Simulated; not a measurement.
A nudged elastic band was laid between two geometries of C2H4OS (8 atoms, charge 0, multiplicity 1).

The calculation used an electronic-structure code, RKS BHLYP/def2-SVP.

| Quantity | Value |
| --- | --- |
| movable images | 5 |
| climbing image | yes |
| spring | 5.0 eV/Å² |
| optimiser | quadratic models (default) |
| start path | through a guess of the saddle point |
| force threshold | 0.05 eV/Å |
| iteration limit | 60 |
| end points | relaxed |

Image 0:

```xyz
8
Properties=species:S:1:pos:R:3
C -0.499 1.062 -0.174
S 0.488 0.191 1.062
C 0.678 -1.353 0.248
O 0.234 -1.631 -0.820
H 0.050 1.137 -1.112
H -0.695 2.057 0.224
H -1.439 0.537 -0.345
H 1.275 -2.057 0.860
```

Image 6:

```xyz
8
Properties=species:S:1:pos:R:3
C -0.488 1.063 -0.152
S 0.499 0.166 1.070
C 0.686 -1.383 0.239
O 1.282 -2.303 0.687
H 0.050 1.178 -1.094
H -0.670 2.053 0.267
H -1.450 0.577 -0.322
H 0.184 -1.409 -0.751
```

Q: Which bonds break or form, and what moves?

A: No bond is made or broken. The dihedral C1–S2–C3–O4 goes from 0 to -180°.

Q: Give the energies along the band, and the barrier.

A: The run converged. The highest image is number 3 of 0 to 6, 57.4 kJ/mol above the first end and 41.6 kJ/mol above the last; the last end lies 15.8 kJ/mol above the first. A vibrational analysis at the climbing image gives one clearly imaginary mode, 210i cm⁻¹: a first-order saddle point.

```tsv
image	path coordinate (Å)	energy (kJ/mol)	dihedral C1–S2–C3–O4 (°)
0	0.00	0.0	0
1	0.70	6.8	18
2	1.39	39.9	53
3	2.09	57.4	90
4	2.81	42.5	126
5	3.53	20.3	160
6	4.25	15.8	-180
```

Q: What is the geometry of the highest image?

A: 
```xyz
8
Properties=species:S:1:pos:R:3
C -0.538 1.040 -0.113
S 0.868 0.355 0.814
C 0.763 -1.339 0.158
O 1.321 -1.705 -0.816
H -0.350 1.000 -1.186
H -0.625 2.082 0.197
H -1.470 0.524 0.128
H 0.124 -2.013 0.762
```

Q: What are the harmonic wavenumbers there?

A: 210i, 161, 215, 464, 732, 762, 946, 998, 1056, 1383, 1413, 1499, 1514, 1934, 3052, 3135, 3243, 3256 cm⁻¹.

Run time: 3.9 min on 1 thread of Intel(R) Xeon(R) Platinum 8259CL CPU @ 2.50GHz (Skylake/Cascade Lake), on a shared host, peak memory 0.17 GiB.
